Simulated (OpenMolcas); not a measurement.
# BCl2 (SMILES Cl[B]Cl) at 6 levels

Wanted: a comparison of 6 runs (UHF/STO-3G, U-r2SCAN/STO-3G, UB3LYP/STO-3G, UPBE/STO-3G, USVWN5/STO-3G, ROMP2/STO-3G) of BCl2. 

The results are computed with OpenMolcas 26.06.

3 further runs of the same task are left out: 1 that didn't finish, 2 set aside as unsound or not needed.

### Step 1. The system as given

The species is BCl2 (3 atoms), meant as a doublet with charge 0. SMILES: `Cl[B]Cl`. One bond was lengthened or shortened from a relaxed shape.

Bond lengths: Cl1–B2 2.149 Å, B2–Cl3 1.720 Å. Angles: Cl1–B2–Cl3 125.4°.

### Step 2. The energy at UHF/STO-3G (run 1)

struct.xyz

```xyz
3

Cl     0.580356    -1.894436     0.101727
B     -0.463900    -0.050300    -0.256900
Cl     0.081500     1.511100     0.213700
```

test.inp

```
&GATEWAY
  BASLIB = $CurrDir
  COORD = struct.xyz
  BASIS = STO-3G
  GROUP = NoSym

&SEWARD

&SCF
  UHF
  SPIN = 2
  THRESHOLDS = 1e-10 1e-07 1e-07 1e-05
  PRORBITALS = 1 1
```

The basis set STO-3G is read from a file made from the Basis Set Exchange's data (not shown).

Run with:

```
export MOLCAS_MEM=1860
pymolcas test.inp > test.log
```

Standard output:

```text
--- Start Module: gateway ---
[...]
--- Stop Module: gateway /rc=_RC_ALL_IS_WELL_ ---
--- Start Module: seward ---
[...]
      Basis functions           23
--- Stop Module: seward /rc=_RC_ALL_IS_WELL_ ---
--- Start Module: scf ---
[...]
       Convergence after  14 Iterations
[...]
::    Total SCF energy                               -933.4846619566
[...]
      Total spin, S                                     0.5042085633
[...]
      Total electronic charge=   39.000000
      Total            charge=   -0.000000
[...]
      Dipole Moment (debye):
      Origin of the operator (angstrom)=    0.2228   -0.1724    0.1013
                   X= -1.6543E+00               Y=  1.7642E+00               Z= -6.9801E-01           Total=  2.5172E+00
      Quadrupole Moment (debye*angstrom):
[...]
--- Stop Module: scf /rc=_RC_ALL_IS_WELL_ ---
[...]
```

Run time: 1.8 s. Hardware: 1 thread of Intel Xeon Platinum 8488C (Sapphire Rapids), shared host; peak memory 0.37 GiB.

### Step 3. The energy at U-r2SCAN/STO-3G (run 2)

struct.xyz is that of step 2.

test.input

```
* BCl2 Kohn-Sham DFT
>>> EXPORT MOLCAS_PRINT=2
&GATEWAY
BasLib=$CurrDir
Coord=struct.xyz
Basis=STO-3G
Group=NoSym
&SEWARD
GridInput
Grid=UltraFine
End of Grid
&SCF
UHF
Spin=2
KSDFT=2
1.0 MGGA_X_R2SCAN
1.0 MGGA_C_R2SCAN
Thresholds=1e-10 1e-07 1e-07 1e-05
PrOrbitals=1 1
```

The basis set STO-3G is read from a file made from the Basis Set Exchange's data (not shown).

Run with:

```
export MOLCAS_MEM=1860
pymolcas test.input > test.log
```

Standard output:

```text
--- Start Module: gateway ---
[...]
--- Stop Module: gateway /rc=_RC_ALL_IS_WELL_ ---
--- Start Module: seward ---
[...]
      Basis functions           23
--- Stop Module: seward /rc=_RC_ALL_IS_WELL_ ---
--- Start Module: scf ---
[...]
       Convergence after  13 Iterations
[...]
::    Total KS-DFT energy                            -934.8382293322
[...]
      Total spin, S                                     0.5045294118
[...]
      Total electronic charge=   39.000000
      Total            charge=   -0.000000
[...]
      Dipole Moment (debye):
      Origin of the operator (angstrom)=    0.2228   -0.1724    0.1013
                   X= -1.1757E+00               Y=  1.7429E+00               Z= -4.4120E-01           Total=  2.1482E+00
      Quadrupole Moment (debye*angstrom):
[...]
--- Stop Module: scf /rc=_RC_ALL_IS_WELL_ ---
[...]
```

It took 5.4 s on 1 thread of Intel Xeon Platinum 8488C (Sapphire Rapids), shared host; peak memory 0.37 GiB.

Runs 3 to 4 aren't shown in full; the table further down has their settings and results.

### Step 4. The energy at USVWN5/STO-3G (run 5)

struct.xyz is that of step 3.

test.inp

```
* BCl2 Kohn-Sham DFT

&GATEWAY
 BASLIB = $CurrDir
 COORD = struct.xyz
 BASIS = STO-3G
 GROUP = NoSym

&SEWARD
 GRIDINPUT
 Grid=UltraFine
 End of Grid

&SCF
 UHF
 SPIN = 2
 KSDFT = SVWN5
 THRESHOLDS = 1e-10 1e-07 1e-07 1e-05
 PRORBITALS = 1 1
```

The basis set STO-3G is read from a file made from the Basis Set Exchange's data (not shown).

Run with:

```
export MOLCAS_MEM=1860
pymolcas test.inp > test.log
```

Standard output:

```text
--- Start Module: gateway ---
[...]
--- Stop Module: gateway /rc=_RC_ALL_IS_WELL_ ---
--- Start Module: seward ---
[...]
      Basis functions           23
--- Stop Module: seward /rc=_RC_ALL_IS_WELL_ ---
--- Start Module: scf ---
[...]
       Convergence after  13 Iterations
[...]
::    Total KS-DFT energy                            -931.5239968014
[...]
      Total spin, S                                     0.5028639476
[...]
      Total electronic charge=   39.000000
      Total            charge=   -0.000000
[...]
      Dipole Moment (debye):
      Origin of the operator (angstrom)=    0.2228   -0.1724    0.1013
                   X= -9.0582E-01               Y=  1.6777E+00               Z= -3.0232E-01           Total=  1.9305E+00
      Quadrupole Moment (debye*angstrom):
[...]
--- Stop Module: scf /rc=_RC_ALL_IS_WELL_ ---
[...]
```

It took 3.3 s on 1 thread of Intel Xeon Platinum 8488C (Sapphire Rapids), shared host; peak memory 0.37 GiB.

### Step 5. A single-point energy at ROMP2/STO-3G (run 6)

struct.xyz is that of step 4.

test.input

```
* BCl2 ROMP2

&GATEWAY
 BasLib=$CurrDir
 Coord=struct.xyz
 Basis=STO-3G
 Group=NoSym

&SEWARD

&SCF
 UHF
 Spin=2
 Thresholds=1e-10 1e-07 1e-07 1e-05
 PrOrbitals=1 1

&RASSCF
 FileOrb=$Project.UnaOrb
 Spin=2
 Nactel=1 0 0
 Inactive=19
 Ras2=1
 OutOrbitals=Canonical
 OrbListing=Nothing

&CASPT2
 IPEA=0.0
 Frozen=11
```

The basis set STO-3G is read from a file made from the Basis Set Exchange's data (not shown).

Run with:

```
export MOLCAS_MEM=1860
pymolcas test.input > test.log
```

Standard output:

```text
--- Start Module: gateway ---
[...]
--- Stop Module: gateway /rc=_RC_ALL_IS_WELL_ ---
[...]
      Basis functions           23
[...]
       Convergence after  14 Iterations
[...]
::    Total SCF energy                               -933.4846619566
[...]
      Total spin, S                                     0.5042085633
[...]
--- Start Module: rasscf ---
[...]
      Number of active orbitals                  1
[...]
      Spin quantum number                      0.5
[...]
      Active orbitals                            1
[...]
      Number of CSFs                             1
[...]
      Number of root(s) required                 1
[...]
      Convergence after  9 iterations
[...]
      printout of CI-coefficients larger than  0.05 for root  1
      energy=    -933.483552
      conf/sym  1     Coeff  Weight
             1  u   1.00000 1.00000
      Natural orbitals and occupation numbers for root  1
      sym 1:   1.000000
      ************************************************************************************************************************
      *                                                    Final results                                                     *
[...]
::    RASSCF root number  1 Total energy:   -933.48355157
[...]
      Total electronic charge=   39.000000
      Total            charge=   -0.000000
[...]
      Dipole Moment (debye):
      Origin of the operator (angstrom)=    0.2228   -0.1724    0.1013
                   X= -1.6788E+00               Y=  1.7711E+00               Z= -7.1047E-01           Total=  2.5416E+00
      Quadrupole Moment (debye*angstrom):
[...]
--- Stop Module: rasscf /rc=_RC_ALL_IS_WELL_ ---
--- Start Module: caspt2 ---
[...]
 ###    WARNING: User changed nr of frozen orbitals.                         ###
 ###############################################################################
[...]
      E2 (Variational):          -0.0477857624
      Total energy:            -933.5313373296
[...]
      Reference weight:           0.96737
[...]
::    CASPT2 Root  1     Total energy:   -933.53133733
[...]
--- Stop Module: caspt2 /rc=_RC_ALL_IS_WELL_ ---
[...]
```

It took 2.5 s on 1 thread of Intel Xeon Platinum 8488C (Sapphire Rapids), shared host; peak memory 0.37 GiB.

### Step 6. All runs side by side

```tsv
run	level	integration grid	frozen core orbitals	energy (Eh)	dipole moment (D)	HOMO energy (eV)	LUMO energy (eV)	wall time
1	UHF/STO-3G	–	–	-933.484662	2.52	-9.23	3.86	1.8 s
2	U-r2SCAN/STO-3G	UltraFine	–	-934.838229	2.15	-4.58	-1.49	5.4 s
3	UB3LYP/STO-3G	UltraFine	–	-934.851949	2.07	-5.24	-1.08	4.5 s
4	UPBE/STO-3G	UltraFine	–	-934.417901	1.97	-4.01	-1.65	4.2 s
5	USVWN5/STO-3G	UltraFine	–	-931.523997	1.93	-3.80	-1.87	3.3 s
6	ROMP2/STO-3G	–	11	-933.531337	–	–	–	2.5 s
```

### Step 7. Summary of results

```
           quantity          value
run 6: total energy  -933.53134 Eh
```

Over runs 1, 2, 3, 4, 5 the dipole moment (its size) runs from 1.93 D (USVWN5/STO-3G) to 2.52 D (UHF/STO-3G). Totals of different functionals can't be ranked against each other. In runs 1, 2, 3, 4, 5, 6 the basis is minimal, so the values are rough. All runs together took 22 s, the longest 5.4 s.
